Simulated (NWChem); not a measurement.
# C₄H₆; SMILES C1CC=C1

```xyz
10

C      0.0000     0.6709     0.8098
C      0.0000    -0.6709     0.8098
C      0.0000    -0.7791    -0.6955
C      0.0000     0.7791    -0.6955
H      0.0000     1.4241     1.6031
H      0.0000    -1.4241     1.6031
H      0.8937    -1.2444    -1.1445
H     -0.8937    -1.2444    -1.1445
H     -0.8937     1.2444    -1.1445
H      0.8937     1.2444    -1.1445
```
Atoms are numbered in this order, from 1.

All runs: NWChem. Pople sets run with spherical d functions. All runs use the structure optimised with PBE0/def2-SVP. B3LYP is NWChem's, with the RPA form of VWN correlation.

Task: Order these by “highest occupied level (eV)”, lowest first: B3LYP/def2-TZVP; B3LYP/6-31G*; B3LYP/STO-3G.

Result: B3LYP/def2-TZVP (-6.91), B3LYP/6-31G* (-6.61), B3LYP/STO-3G (-5.17)
